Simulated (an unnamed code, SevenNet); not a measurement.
Rock-salt SrS: bulk modulus B0 by level of theory

No measured value is used here.

```json
[
 {"level (code)": "SevenNet-0", "value (GPa)": "49.5", "cell (Å³/atom)": "27.88"},
 {"level (code)": "LDA (unnamed code)", "value (GPa)": "?", "cell (Å³/atom)": "25.72"},
 {"level (code)": "PBE (unnamed code)", "value (GPa)": "48.6", "cell (Å³/atom)": "27.78"},
 {"level (code)": "PBEsol (unnamed code)", "value (GPa)": "?", "cell (Å³/atom)": "26.59"},
 {"level (code)": "r²SCAN (unnamed code)", "value (GPa)": "52.3", "cell (Å³/atom)": "27.58"},
 {"level (code)": "B3LYP (VWN-RPA form) (unnamed code)", "value (GPa)": "48.4", "cell (Å³/atom)": "28.44"},
 {"level (code)": "HSE06 (unnamed code)", "value (GPa)": "51.5", "cell (Å³/atom)": "27.48"},
 {"level (code)": "PBE0 (unnamed code)", "value (GPa)": "51.8", "cell (Å³/atom)": "27.45"},
 {"level (code)": "Hartree–Fock (unnamed code)", "value (GPa)": "?", "cell (Å³/atom)": "29.98"}
]
```

Problem. Complete the blanks.

Solution. 
- LDA (unnamed code), value (GPa): 58.4
- PBEsol (unnamed code), value (GPa): 53.2
- Hartree–Fock (unnamed code), value (GPa): 46.7

Each level is taken at its own relaxed cell. Cutoffs and k meshes differ between the levels. The unnamed code's density-functional and Hartree–Fock values are scalar-relativistic unless marked +SOC, with PAW data made under PBE.

Machine-learned potentials (SevenNet-0) are trained on DFT data: a solid inside that data is no test of them.
